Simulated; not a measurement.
# 1T (CdI2-type) TiTe₂: properties by level of theory

```
level (code)     equilibrium lattice constant a (Å)  c axis length (Å)  bulk modulus (GPa)  cohesive energy (eV/atom)  enthalpy of formation (eV/atom)
---------------  ----------------------------------  -----------------  ------------------  -------------------------  -------------------------------
PBEsol                               3.696              6.444                35.2                       4.54                           -0.721
RPBE                                 3.811              9.125                1.19                       3.66                           -0.707
PBE-D4                               3.720              6.443                37.0                       4.49                           -0.733
rVV10                                3.826              6.621                32.2                       4.37                           -0.648
r²SCAN                               3.802              6.902                15.0                       3.90                           -0.833
```

Caveats: an element that serves as reference has a cell well above its measured volume (RPBE); for a layered or molecular solid the relaxed cell lies over 5 % above the published volume, where the minimum can be shallow (RPBE, r²SCAN); the cell comes from a level without a dispersion term, which matters for the spacing of layers, chains or molecules (PBEsol, RPBE, r²SCAN). The program's density-functional and Hartree–Fock values are scalar-relativistic unless marked +SOC, with PAW data made under PBE.

Free atoms are spin-polarised, in the lowest state found; at levels without +SOC their spin–orbit coupling is left out.

Computed values are for the static lattice.

The program is a code for electronic structure.
